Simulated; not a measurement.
in.yaml

```yaml
crystal:
  periodic: [false, false, false]
  atoms:
    - {symbol: Si, position_ang: [0.003517, 0.031521, 0.536524]}
    - {symbol: B, position_ang: [0.002684, -0.130953, -1.444295]}
    - {symbol: H, position_ang: [0.050649, 1.444462, 1.075089]}
    - {symbol: H, position_ang: [1.157374, -0.705629, 1.005261]}
    - {symbol: H, position_ang: [-1.304016, -0.689449, 0.953773]}
    - {symbol: H, position_ang: [-0.030803, 0.476899, -2.492688]}
basis:
  gaussian: {orbitals: STO-3G}
magnetization: {spin_polarized: false, initial_magnetization: 1}
correlation: {method: mp2, electrons: all}
output: {forces: true}
```

```sh
$ dft run in.yaml --threads 1 --pin off --events-out ev --progress --plain --max-ram 2393MiB
```

Question: Roughly how long does this take on 1 thread of Intel Xeon 6975P-C, shared host, and how much host memory?

Answer: 0.21 s wall and 0.08 GiB.

```
208 factors; integrals over basis functions are off by at most 8.8e-5 eV
mean field evaluation 1: about -8493.5428 eV, gradient 1.1e1 eV
mean field evaluation 2: about -8493.5583 eV, gradient 1.1e1 eV
mean field evaluation 4: about -8494.7025 eV, gradient 4.2e-1 eV
mean field evaluation 8: about -8494.7035 eV, gradient 2.5e-6 eV
mean field evaluation 16: about -8494.6263 eV, gradient 9.0e-1 eV
mean field -8494.70351866 eV, -312.1745963939 hartree, gradient 2.5e-6 eV, S^2 0.750000; 4 other end points of the search recorded, 0 dependent functions left out
mean field evaluation 32: about -8494.7322 eV, gradient 4.2e-1 eV
reference -8494.70351866 eV, -312.1745963939 hartree; 12, 11 occupied and 6, 7 virtual orbitals, 208 factors
second order -1.85476324 eV of doubles, -0.01309059 eV of singles
the calculation of the forces begins
Total energy: -8496.57137248 eV, -312.2432387559 hartree
Atom 0 at     0.003517     0.031521     0.536524 Å, force    -1.805900     0.457379    -0.162653 eV/Å
Atom 1 at     0.002684    -0.130953    -1.444295 Å, force     0.064071    -0.016698    -0.522379 eV/Å
Atom 2 at     0.050649     1.444462     1.075089 Å, force    -0.131479    -1.688190    -0.451860 eV/Å
Atom 3 at     1.157374    -0.705629     1.005261 Å, force    -0.265276     0.142434     0.169372 eV/Å
Atom 4 at    -1.304016    -0.689449     0.953773 Å, force     2.135279     1.245281    -0.327913 eV/Å
Atom 5 at    -0.030803     0.476899    -2.492688 Å, force     0.003304    -0.140206     1.295433 eV/Å
Dipole moment:     0.009894     0.012258     0.024785 e Å
```

Forces (eV/Å):
```
Si  -1.806  0.457 -0.163
B    0.064 -0.017 -0.522
H   -0.131 -1.688 -0.452
H   -0.265  0.142  0.169
H    2.135  1.245 -0.328
H    0.003 -0.140  1.295
```
